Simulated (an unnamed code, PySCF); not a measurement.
This PySCF input computes a CCSD(T)/cc-pVDZ energy:

```python
from pyscf import gto, scf, mp, cc as ccmod

mol = gto.M(
    atom='''
    B    -0.00000000   -0.00000000   -0.19866434
    H     0.00000000    0.00000000    0.99332168
    ''',
    basis='cc-pvdz',
    charge=0,
    spin=2,
    symmetry='C2v',
    verbose=4,
)

mf = scf.UHF(mol)
mf.conv_tol = 1e-10
mf.max_cycle = 100
mf.kernel()
mp2 = mp.MP2(mf, frozen=1).run()
cc = ccmod.CCSD(mf, frozen=1)
cc.max_cycle = 100
cc.kernel()
et = cc.ccsd_t()
print(f'E(CCSD(T)) = {cc.e_tot + et:.9f}')
```

Task: Write an input for the same energy in the unnamed code and say what it gives.

Result: 
Unnamed-code input:
```yaml
crystal:
  periodic: [false, false, false]
  atoms:
    - {symbol: B, position_ang: [-0.00000000, -0.00000000, -0.19866434]}
    - {symbol: H, position_ang: [0.00000000, 0.00000000, 0.99332168]}
basis:
  gaussian:
    orbitals: cc-pVDZ
magnetization: {spin_polarized: true, initial_magnetization: 2}
correlation: {method: ccsd_t, electrons: outside_noble_gas}
```
It gives -25.16712 Eh, and PySCF -25.16711 Eh, a difference of 0.01 mEh.

This is an excited triplet: at this geometry the singlet lies 1.31 eV lower at CCSD(T)/CBS(aug-cc-pVTZ,aug-cc-pVQZ).
